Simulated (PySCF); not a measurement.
Constitutional and geometric isomers with formula C4H8. Gas-phase values, no solvent. One relaxed conformer stands for each flexible species; it need not be the lowest. Strings in code marks are SMILES.

Method: PBE-D3(BJ)/def2-TZVP // CAM-B3LYP-D3(BJ)/def2-TZVP (PySCF). All candidates: neutral, multiplicity 1. 

```json
{
  "dipole_moment": "0.00 D",
  "HOMO–LUMO gap": "7.79 eV",
  "HOMO": "-7.20 eV"
}
```

Question: Which member has these values?
(A) `C=C(C)C`
(B) `C1CCC1`
(C) `CC1CC1`
(D) `C/C=C\C`

Answer: B, `C1CCC1`. The others give `CC1CC1`: 0.14 D, 7.39 eV, -6.61 eV; `C/C=C\C`: 0.24 D, 5.58 eV, -5.80 eV; `C=C(C)C`: 0.58 D, 5.51 eV, -5.95 eV
